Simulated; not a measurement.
Cost and result for the atomization energy of `CC(C)(F)Cl` (11 atoms, 10 bonds).

Cartesian coordinates in Å:
```
C -0.107 0.643 1.126
C 0.080 -0.496 0.159
C 0.101 -0.097 -1.293
F 1.262 -1.126 0.453
Cl -1.228 -1.708 0.417
H -1.058 1.144 0.943
H 0.706 1.360 0.993
H -0.091 0.270 2.149
H -0.841 0.374 -1.571
H 0.259 -0.975 -1.919
H 0.917 0.610 -1.456
```

Charge 0, multiplicity 1. Geometry: relaxed with PBE0-D4/def2-TZVP. Program: an electronic-structure code. All runs use 4 threads of an Arm Neoverse V1 on a shared host. Times are those of one run each, without the atoms' runs, and a repeat can differ threefold. Electronic energies, without spin–orbit coupling; frozen cores. CCSD(T)/CBS adds CCSD(T) − MP2 in def2-TZVPP to the MP2 limit, and its time is that of the two runs behind it. T1 = 0.010.

CCSD(T)/CBS is a level of theory with its own doubt, some kJ/mol a heavy atom from the limit and from the frozen cores, so smaller differences don't rank the functionals.

```tsv
level	functions	wall time	atomization (kcal/mol)	difference from CCSD(T)/CBS	per bond
LDA (SPW92)/def2-TZVPP	250	1.2 s	1154.6	152.4	15.2
revPBE-D4/def2-TZVPP	250	1.9 s	1001.3	-0.9	-0.1
PBE-D4/def2-TZVPP (with forces)	250	2.5 s	1026.4	24.2	2.4
PBE0-D4/def2-TZVPP	250	2.9 s	1009.2	7.0	0.7
BHLYP-D4/def2-TZVPP	250	3 s	971.4	-30.8	-3.1
r2SCAN-D4/def2-TZVPP (with forces)	250	4.8 s	1006.7	4.5	0.5
PBE-QIDH/def2-TZVPP	250	5.5 s	1000.7	-1.5	-0.2
CCSD(T)/def2-SVP	104	5.5 s	958.8	-43.4	-4.3
B97M-V/def2-TZVPP	250	9.5 s	1005.0	2.8	0.3
ωB97M-V/def2-TZVPP (with forces)	250	11 s	1005.9	3.7	0.4
MP2/def2-QZVPP	478	23 s	1010.1	7.9	0.8
CCSD(T)/def2-TZVPP	250	2.8 min	978.4	-23.8	-2.4
CCSD(T)/CBS(def2)	–	3.2 min	1002.2	0.0	0.0
```

Leaving LDA and LC-ωPBE aside and taking each functional with its dispersion term where it has one, the values spread over 55.0 kcal/mol, from BHLYP-D4 to PBE-D4. LDA lies +133.2 kcal/mol from PBE without D4, its usual overbinding. In def2-TZVPP, CCSD(T) changes the Hartree–Fock value by +237.7 kcal/mol (the triples alone add +14.7 kcal/mol) and MP2 changes it by +255.4 kcal/mol; breaking electron pairs costs correlation energy, which Hartree–Fock lacks. The D4 term adds +8.1 kcal/mol with B3LYP and +4.2 kcal/mol with PBE0; it sums over pairs of atoms, weighted by their polarisabilities, and B3LYP, whose exchange is more repulsive, gets the larger term.

B3LYP here is the variant with VWN-RPA as its local correlation; programs differ in this.
